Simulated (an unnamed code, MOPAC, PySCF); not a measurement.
Pair of molecules: H2O (SMILES O) (first 3 atoms) with CH5N (SMILES CN); geometry from B3LYP-D3(BJ)/def2-TZVP, rigid monomers moved along the line of their centres of mass till H2···N5 is 2.20 Å.
(charge 0, multiplicity 1):
```xyz
10

O      0.036     0.487     0.461
H     -0.301     0.527     1.380
H     -0.521    -0.152     0.008
C      0.341    -0.414     4.108
N     -0.594     0.574     3.557
H      1.324    -0.254     3.668
H      0.014    -1.413     3.821
H      0.438    -0.383     5.200
H     -0.314     1.515     3.807
H     -1.529     0.435     3.923
```

Monomers are frozen at their geometry in the pair; levels with a basis set take the counterpoise correction. Rows marked so take none.

Frozen-core correlation. CBS: X⁻³ extrapolation of the correlation energy, Hartree–Fock from the larger set. Rows in 3-21G, 6-311+G**, 6-31G* carry no dispersion term and start afresh at each structure (6-31G* with six Cartesian d functions). MP2/6-31G* freezes PySCF's default core. The state that PM7 reach isn't checked; PM7 holds dispersion and hydrogen-bond terms.

Run with the unnamed code (Gaussian basis) for Hartree–Fock, density functionals and correlated methods; MOPAC for PM7 (differences of heats of formation); PySCF for 3-21G rows, 6-311+G** rows, 6-31G* rows, the dispersion terms.

Other levels give for the interaction energy: PBE/def2-TZVPPD -6.59; B3LYP/def2-TZVPPD -5.91; B3LYP-D3(BJ)/def2-TZVPPD -6.93; wB97M-V/def2-TZVPPD -6.60; MP2/CBS(aug-cc-pVDZ, aug-cc-pVTZ) + ΔCCSD(T)/aug-cc-pVDZ -6.50 kcal/mol.

Common cheap choices:

```tsv
level	interaction energy (kcal/mol)	less -6.50 (MP2/CBS(aug-cc-pVDZ, aug-cc-pVTZ) + ΔCCSD(T)/aug-cc-pVDZ)
PM7	-6.77	-0.26
HF/3-21G (no counterpoise)	-9.39	-2.88
HF/6-31G*	-5.77	0.73
HF/6-31G* (no counterpoise)	-6.58	-0.08
B3LYP/3-21G (no counterpoise)	-11.01	-4.51
B3LYP/6-31G* (no counterpoise)	-7.90	-1.40
B3LYP/6-311+G** (no counterpoise)	-6.89	-0.39
MP2/6-31G*	-6.52	-0.02
```

The unnamed code is an electronic-structure program.
